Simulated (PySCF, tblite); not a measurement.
## A complex of hydrogen bromide and phosphine

A gas-phase complex of hydrogen bromide and phosphine; neutral, singlet. The structure comes from a short search (6 tight-binding starts) and was relaxed by PBE0-D3(BJ)/def2-TZVPD; another way of binding may lie lower. Frequencies by PBE0-D3(BJ)/def2-TZVPD show no clear imaginary mode.

```json
{"part": "1", "name": "hydrogen bromide", "SMILES": "Br", "atoms": "1–2", "charge": "0", "multiplicity": "1"}
{"part": "2", "name": "phosphine", "SMILES": "P", "atoms": "3–6", "charge": "0", "multiplicity": "1"}
```

```xyz
6

Br   -0.441    0.010   -0.482
H     0.534   -0.314    0.534
P     2.155   -0.866    2.232
H     3.546   -0.692    2.032
H     2.272   -2.182    2.745
H     2.138   -0.243    3.504
```
Atom numbers follow the order of the file, from 1.

| contact | kind (by geometry) | distance (Å) | angle (°) |
| --- | --- | --- | --- |
| H2···P3 | hydrogen bond | 2.412 | 180 |

Interaction energies are complex less parts, with the parts frozen as they stand in it; counterpoise-corrected, in kcal/mol (PySCF).

Give the interaction energy at each level run.


| level | interaction | superposition error removed |
| --- | --- | --- |
| wB97M-D3(BJ)/def2-TZVPD | -2.46 | -0.16 |
| PBE0-D3(BJ)/def2-TZVPD | -4.07 | -0.14 |

What holds them together? Decompose the wB97M-D3(BJ)/def2-TZVPD energy: frozen parts, their antisymmetrised product, then relaxation.

electrostatic -6.3, Pauli repulsion +10.0, orbital relaxation -5.4, dispersion correction -0.9 kcal/mol, which sum to the value before the counterpoise correction; the Pauli term holds the exchange-correlation of the frozen density too. Of the attraction, 50 % is electrostatic, 43 % is orbital relaxation, 7 % is dispersion correction.

The parts were also relaxed and run alone, at the levels used for the complex: vibrations by PBE0-D3(BJ)/def2-TZVPD; shieldings by PBE0/pcSseg-2; core levels by delta-SCF with SCAN, pcX-2 on the ionised atom and pcseg-1 elsewhere, spin-free X2C (2p3/2 is the spin-free 2p value less a third of a first-order spin-orbit splitting).

What does binding change?


| property | alone | in the complex | change |
| --- | --- | --- | --- |
| Br1–H2 bond (Å) | 1.421 | 1.444 | +0.023 |
| stretch carried by H2 (cm⁻¹, harmonic) | 2671 | 2377 | -295 |
| its infrared intensity (km/mol) | 14 | 977 |  |
| shielding of H2 (ppm) | 30.90 | 26.05 | -4.85 |
| shielding of P3 (ppm) | 580.8 | 565.1 | -15.7 |
| shielding of Br1 (ppm) | 2594.7 | 2523.2 | -71.5 |
| P3 2p3/2 core level (eV) | 137.07 | 137.54 | +0.47 |

What are the binding energy from relaxed parts (wB97M-D3(BJ)/def2-TZVPD), and ΔH and ΔG of association at 298.15 K and 1 atm?

-2.17 kcal/mol, -0.93 with zero-point energy; ΔH -1.2 and ΔG +5.7 kcal/mol, from harmonic vibrations by PBE0-D3(BJ)/def2-TZVPD with low modes damped.

Shieldings and excitations lack spin-orbit coupling, which matters at and next to atoms heavier than Zn.

The 5 runs behind this took 6.9 min in all, one thread each of Arm Neoverse N1 on a shared host, launched as `OMP_NUM_THREADS=1 python cluster_run.py task.json out`.
